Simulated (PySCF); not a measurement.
PySCF input:

```python
from pyscf import gto, scf, dft

mol = gto.M(
    atom='''
    O     0.02020823    1.01983024    0.03651820
    H    -0.91858206    1.34752059    0.03195986
    Cl    0.04452448   -0.55918603   -0.01906502
    ''',
    basis='def2-tzvpd',
    charge=1,
    spin=1,
    verbose=4,
)

mf = dft.UKS(mol, xc='tpss').density_fit(auxbasis='def2-universal-jkfit')
mf.grids.level = 3
mf.conv_tol = 1e-9
mf.max_cycle = 100
mf.max_memory = 1500
mf.kernel()
if not mf.converged:
    mf = mf.newton()
    mf.kernel(mf.make_rdm1())
for _ in range(2):
    mo, _, stable, _ = mf.stability(return_status=True)
    if stable:
        break
    mf.kernel(mf.make_rdm1(mo, mf.mo_occ))
mf.analyze()
```

Task: Predict the final energy.

Result: -535.64305 Eh (TPSS/def2-TZVPD).
